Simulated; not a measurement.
## Nudged elastic band run: C$_{3}$H$_{5}$Cl$_{2}$N

Input file:

```yaml
crystal:
  periodic: [false, false, false]
  atoms:
    - { symbol: C, position_ang: [0.743692, -1.854532, -0.061179] }
    - { symbol: "N", position_ang: [-0.382074, -0.818991, -0.04457] }
    - { symbol: C, position_ang: [0.080315, 0.421324, 0.020183] }
    - { symbol: C, position_ang: [-0.962222, 1.54709, 0.045586] }
    - { symbol: Cl, position_ang: [-0.730603, 2.657752, -1.42571] }
    - { symbol: Cl, position_ang: [-0.81475, 2.509239, 1.628507] }
    - { symbol: H, position_ang: [0.62722, -2.460245, -0.985377] }
    - { symbol: H, position_ang: [1.766114, -1.41906, -0.024541] }
    - { symbol: H, position_ang: [0.591637, -2.526735, 0.810467] }
    - { symbol: H, position_ang: [1.148697, 0.743001, 0.05955] }
    - { symbol: H, position_ang: [-2.002626, 1.144056, -0.002316] }
basis:
  gaussian: { orbitals: STO-3G }
hamiltonian:
  xc: pbe
neb:
  order_check: false
  images: 7
  f_tol: 0.05
  max_iterations: 48
  initial_path: idpp
  final_atoms:
    - { symbol: C, position_ang: [0.34710774, -1.6484713, -0.02968185] }
    - { symbol: "N", position_ang: [1.30714427, -0.47718368, -0.30528362] }
    - { symbol: C, position_ang: [0.76553954, 0.72892885, -0.21025656] }
    - { symbol: C, position_ang: [-0.68683471, 1.12916283, 0.1382539] }
    - { symbol: Cl, position_ang: [-1.44119694, 2.04128204, -1.29512264] }
    - { symbol: Cl, position_ang: [-0.6893486, 2.16702812, 1.67999917] }
    - { symbol: H, position_ang: [0.93268405, -2.58209798, -0.14859933] }
    - { symbol: H, position_ang: [-0.05350635, -1.61042034, 1.00571283] }
    - { symbol: H, position_ang: [-0.49545609, -1.66259329, -0.7532529] }
    - { symbol: H, position_ang: [1.43528235, 1.59589382, -0.40485904] }
    - { symbol: H, position_ang: [-1.35601527, 0.26136993, 0.34369003] }
```

Command:

```bash
$ dft run input.yaml --threads 1 --pin off --max-ram 2048MiB --backend cpu --events-out ev --progress --plain --runs-dir out
```

Output, in part (warnings, iteration lines, the closing report on the highest movable image, with atoms numbered from 0):

```
NEB end point (image 0): max|allowed force component| = 9.873e-3 eV/Å (the criterion of neb.relax_end_points is 1.000e-2)
NEB end point (image 8): max|allowed force component| = 1.260e-2 eV/Å (the criterion of neb.relax_end_points is 1.000e-2)
NEB iter   1: max|band force component| = 3.639e0 eV/Å  barrier→ = 2.8595 eV  barrier← = 2.7108 eV  Δτ_max = 0.2000 Å  (292 SCF iters)
NEB iter   2: max|band force component| = 2.825e0 eV/Å  barrier→ = 2.0925 eV  barrier← = 1.9438 eV  Δτ_max = 0.2000 Å  (219 SCF iters)
NEB iter   3: max|band force component| = 1.188e0 eV/Å  barrier→ = 1.7997 eV  barrier← = 1.6511 eV  Δτ_max = 0.2000 Å  (192 SCF iters)
NEB iter   4: max|band force component| = 1.108e0 eV/Å  barrier→ = 1.6132 eV  barrier← = 1.4645 eV  Δτ_max = 0.1974 Å  (203 SCF iters)
NEB iter   5: max|band force component| = 1.972e0 eV/Å  barrier→ = 1.4417 eV  barrier← = 1.2931 eV  Δτ_max = 0.1016 Å  (188 SCF iters)
NEB iter   6: max|band force component| = 1.277e0 eV/Å  barrier→ = 1.3125 eV  barrier← = 1.1638 eV  Δτ_max = 0.1019 Å  (183 SCF iters)
NEB iter   7: max|band force component| = 6.753e-1 eV/Å  barrier→ = 1.1822 eV  barrier← = 1.0335 eV  CI = image 4  Δτ_max = 0.2000 Å  (184 SCF iters)
NEB iter   8: max|band force component| = 5.693e-1 eV/Å  barrier→ = 1.4267 eV  barrier← = 1.2780 eV  CI = image 4  Δτ_max = 0.1989 Å  (193 SCF iters)
NEB iter   9: max|band force component| = 7.324e-1 eV/Å  barrier→ = 1.4431 eV  barrier← = 1.2944 eV  CI = image 4  Δτ_max = 0.0541 Å  (192 SCF iters)
NEB iter  10: max|band force component| = 2.382e-1 eV/Å  barrier→ = 1.4428 eV  barrier← = 1.2941 eV  CI = image 4  Δτ_max = 0.0478 Å  (190 SCF iters)
NEB iter  11: max|band force component| = 2.390e-1 eV/Å  barrier→ = 1.4372 eV  barrier← = 1.2886 eV  CI = image 4  Δτ_max = 0.0173 Å  (175 SCF iters)
NEB iter  12: max|band force component| = 1.118e-1 eV/Å  barrier→ = 1.4362 eV  barrier← = 1.2875 eV  CI = image 4  Δτ_max = 0.0146 Å  (182 SCF iters)
NEB iter  13: max|band force component| = 3.817e-2 eV/Å  barrier→ = 1.4353 eV  barrier← = 1.2866 eV  CI = image 4  Δτ_max = 0.0000 Å  (330 SCF iters)
Total energy: -29377.87671951 eV, -1079.6170564018 hartree
Atom 0 at     0.559894    -1.978369    -0.121922 Å, force     0.012197     0.035686     0.008129 eV/Å
Atom 1 at     0.454895    -0.551001    -0.237789 Å, force    -0.021160    -0.029762    -0.027216 eV/Å
Atom 2 at     0.361608     0.697392    -0.359884 Å, force    -0.036249     0.023456     0.022014 eV/Å
Atom 3 at    -0.803884     1.524743     0.338003 Å, force     0.038416    -0.017052     0.009642 eV/Å
Atom 4 at    -1.763261     2.481154    -0.935456 Å, force    -0.002230     0.001213    -0.009352 eV/Å
Atom 5 at    -0.092047     2.659379     1.632408 Å, force    -0.003541    -0.003766    -0.009336 eV/Å
Atom 6 at     0.999745    -2.446805    -1.038674 Å, force     0.003466    -0.004962    -0.003821 eV/Å
Atom 7 at     1.245499    -2.195163     0.731252 Å, force     0.002179    -0.004059     0.002666 eV/Å
Atom 8 at    -0.422016    -2.472631     0.094354 Å, force     0.000460    -0.001940    -0.000153 eV/Å
Atom 9 at     1.056426     1.367013    -0.944036 Å, force     0.007076    -0.005871     0.007251 eV/Å
Atom 10 at    -1.531459     0.857186     0.862345 Å, force    -0.000614     0.007058     0.000174 eV/Å
Dipole moment:     0.173890    -0.795189    -0.007407 e Å
```

The forces met the threshold. A vibrational analysis at the climbing image gives one clearly imaginary mode, 411i cm⁻¹: a first-order saddle point. Limits of this set-up: minimal basis.

Final band (atoms are numbered from 1 in the order of the input):

| image | path coordinate (Å) | energy (kcal/mol) | angle C1–N2–C3 (°) |
| --- | --- | --- | --- |
| 0 | 0.00 | 0.0 | 112 |
| 1 | 1.09 | 1.0 | 112 |
| 2 | 2.18 | 1.5 | 109 |
| 3 | 3.26 | 7.2 | 126 |
| 4 | 4.35 | 33.1 | 179 |
| 5 | 5.08 | 15.5 | 135 |
| 6 | 5.82 | 5.7 | 122 |
| 7 | 6.55 | 3.5 | 116 |
| 8 | 7.28 | 3.4 | 115 |

Run time: 3.8 min on 1 thread of Arm Neoverse V2 (shared host), peak memory 0.1 GiB.
